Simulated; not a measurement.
Task: Name a neutral molecule of C, N, O and H with HOMO energy (B3LYP/def2-TZVPP) between -7.20 and -6.90 eV and LUMO energy (PBE0/def2-TZVPP) between 0.55 and 0.85 eV (PBE0-D4/def2-TZVP geometry).

Result: `CC(C)C(N)=O` (-6.98 eV, 0.78 eV); `CC(N)=O` (-7.06 eV, 0.82 eV); `CC(N)O` (-6.97 eV, 0.81 eV); `NC(N)O` (-6.90 eV, 0.81 eV); `C/N=C(\C)O` (-7.09 eV, 0.71 eV); `CN(C)C=O` (-6.93 eV, 0.66 eV). Other molecules can fit too; these were computed, each in one conformer that needn't be the lowest.

B3LYP here is the variant with VWN-RPA as its local correlation; programs differ in this.

Wall times of runs on species here: PBE0-D4/def2-TZVP vibrational analysis (6 runs), 54 s to 2.1 min each. They ran on 2 to 4 threads of various AMD EPYC, Arm Neoverse and Intel Xeon processors, plus one NVIDIA H100 GPU for one of the runs. Shared hosts and GPUs; development build.
